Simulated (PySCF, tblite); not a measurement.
**A complex of ammonium and 2 × acetonitrile**

A gas-phase complex of ammonium and 2 × acetonitrile; charge +1, singlet. The structure comes from a short search (6 tight-binding starts) and was relaxed by PBE0-D3(BJ)/def2-SVPD; another way of binding may lie lower. No frequency run checks that it is a minimum.

Parts: 1 = ammonium ([NH4+]), atoms 1–5, charge +1; 2 = acetonitrile (CC#N), atoms 6–11; 3 = acetonitrile (CC#N), atoms 12–17.

Coordinates in Å:
```
N1     -0.202    0.053   -0.204
H2     -0.596   -0.267   -1.090
H3     -0.838    0.784    0.218
H4      0.715    0.463   -0.384
H5     -0.098   -0.769    0.450
C6     -3.480    3.790    1.861
C7     -2.592    2.785    1.319
N8     -1.884    1.985    0.883
H9     -4.283    4.004    1.142
H10    -3.925    3.428    2.799
H11    -2.921    4.713    2.062
C12     0.373   -4.193    3.055
C13     0.212   -3.044    2.190
N14     0.086   -2.129    1.499
H15     0.647   -3.863    4.066
H16    -0.568   -4.757    3.103
H17     1.165   -4.845    2.662
```

Contacts between parts, classed by geometry: H3···N8 1.726 Å (hydrogen bond, 179°); H5···N14 1.727 Å (hydrogen bond, 179°).

Interaction energies are complex less parts, with the parts frozen as they stand in it; counterpoise-corrected, in kcal/mol (PySCF).

(1) Give the interaction energy at each level run.

(2) What holds them together? Decompose the wB97M-D3(BJ)/def2-SVPD energy: frozen parts, their antisymmetrised product, then relaxation.

(3) Are the pair energies additive?

The parts were also relaxed and run alone, at the levels used for the complex: shieldings by PBE0/pcSseg-1; core levels by delta-SCF with SCAN, pcX-2 on the ionised atom and pcseg-1 elsewhere, spin-free X2C.

(4) How do these values change when the complex forms?

## Answers

(1) 
| level | interaction | superposition error removed |
| --- | --- | --- |
| wB97M-D3(BJ)/def2-SVPD | -51.03 | -3.29 |
| PBE0-D3(BJ)/def2-SVPD | -53.14 | -3.15 |

(2) electrostatic -57.2, Pauli repulsion +36.4, orbital relaxation -31.4, dispersion correction -2.1 kcal/mol, which sum to the value before the counterpoise correction; the Pauli term holds the exchange-correlation of the frozen density too. Of the attraction, 63 % is electrostatic, 35 % is orbital relaxation, 2 % is dispersion correction.

(3) The pairs sum to -56.21 kcal/mol (1–2 -28.9, 1–3 -28.9, 2–3 1.6); the rest of +5.18 is a many-body weakening.

(4) 
| property | alone | in the complex | change |
| --- | --- | --- | --- |
| N1–H3 bond (Å) | 1.027 | 1.057 | +0.030 |
| shielding of H3 (ppm) | 26.21 | 21.73 | -4.48 |
| shielding of N8 (ppm) | -39.4 | 11.1 | +50.5 |
| shielding of H5 (ppm) | 26.21 | 21.76 | -4.45 |
| shielding of N14 (ppm) | -39.4 | 11.0 | +50.4 |
| N1 1s core level (eV) | 417.00 | 412.21 | -4.79 |
| N8 1s core level (eV) | 405.35 | 409.08 | +3.73 |
| N14 1s core level (eV) | 405.35 | 409.08 | +3.73 |

The core-hole states of N8, N14 are spin-contaminated (⟨S²⟩ 0.81, 0.81 against 0.75 for a pure doublet), so those values and differences from them are less sure.
